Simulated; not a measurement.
A nudged elastic band was laid between two geometries of AlClH3N (6 atoms, charge 0, multiplicity 1).

Computed with RKS B3LYP-D4/6-31G* in the program.

- movable images: 7
- climbing image: yes
- spring: 5.0 eV/Å²
- optimiser: quadratic models (default)
- start path: through a guess of the saddle point
- force threshold: 0.03 eV/Å
- iteration limit: 60
- end points: relaxed

Image 0:

```xyz
6
Properties=species:S:1:pos:R:3
Al 0.601 0.045 0.055
N 0.936 -0.040 1.788
H 0.237 -0.138 2.514
H 1.865 0.002 2.188
H 1.740 0.196 -1.017
Cl -1.424 -0.065 -0.557
```

Image 8:

```xyz
6
Properties=species:S:1:pos:R:3
Al 0.262 -0.393 -0.884
N 1.242 0.137 1.140
H 0.562 0.673 1.682
H 1.435 -0.713 1.673
H 2.112 0.667 1.089
Cl -1.659 -0.370 0.271
```

(1) Which bonds break or form, and what moves?

(2) What energy profile does the band end with?

(3) What is the geometry of the highest image?

Answers

(1) Bonds broken: Al1–H5. Bonds formed: N2–H5.

(2) The run converged. The highest image is number 2 of 0 to 8, 2.80 eV above the first end and 2.06 eV above the last; the last end lies 0.73 eV above the first. The profile has 2 maxima (images 2, 6) with wells between them (image 3): this band takes more than one step, which may be the mechanism or a detour left from its start path. Neighbouring images differ by up to 2.1 eV, so the band resolves the path poorly. A vibrational analysis at the climbing image gives one clearly imaginary mode, 1359i cm⁻¹: a first-order saddle point. The orbitals stay closed-shell, which can raise the energy where a bond breaks towards radicals; this wasn't checked here.

```csv
image,path coordinate (Å),energy (eV),Al1–H5 (Å),N2–H5 (Å)
0,0.00,0.00,1.57,2.93
1,0.96,0.77,1.55,2.42
2,1.92,2.80,1.73,1.54
3,3.11,0.73,2.80,1.02
4,4.30,0.75,2.88,1.02
5,5.48,1.34,3.08,1.02
6,6.67,1.39,3.18,1.02
7,7.85,0.99,2.97,1.02
8,9.04,0.73,2.90,1.02
```

(3) 
```xyz
6
Properties=species:S:1:pos:R:3:forces:R:3
Al 0.415 0.583 -0.238 0.00 0.00 0.00
N 1.012 -0.020 1.463 0.00 0.00 0.00
H 0.601 -0.668 2.148 0.00 0.00 0.00
H 1.790 0.482 1.894 0.00 0.00 0.00
H 1.781 -0.385 0.183 0.00 0.00 0.00
Cl -1.645 0.007 -0.478 0.00 0.00 0.00
```

Run time: 6.1 min on 1 thread of Arm Neoverse V1 (shared host), peak memory 0.12 GiB.
